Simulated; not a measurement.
Input file:

```yaml
crystal:
  periodic: [false, false, false]
  atoms:
    - {symbol: Al, position_ang: [0.000000, -0.888930, -0.000475]}
    - {symbol: F, position_ang: [0.000000, 0.631755, -0.984846]}
    - {symbol: F, position_ang: [0.000000, 0.630704, 0.985520]}
basis:
  gaussian: {orbitals: cc-pVDZ}
total_charge: 1
magnetization: {spin_polarized: false, initial_magnetization: 2}
correlation: {active_space: {window: {electrons: 4, orbitals: 4}, states: [{multiplicity: 4, weights: [-1, 1]}]}}
```

```sh
$ dft run in.yaml --threads 1 --pin off --events-out ev --progress --plain --max-ram 2393MiB
```

**Question.** How does this run end?

**Answer.** Refused. The input was made wrong on purpose (impossible set of states or weights), so the run isn't a sound calculation of what was asked.
```
Error: set 0 asks for 2 states and needs as many positive weights; it has [-1.0, 1.0]
```

Run time: the calculation behind this (3 atoms in its input) lasted 0.03 s of wall time on one thread of Arm Neoverse V2. The host was shared with other jobs. The program was a development build.
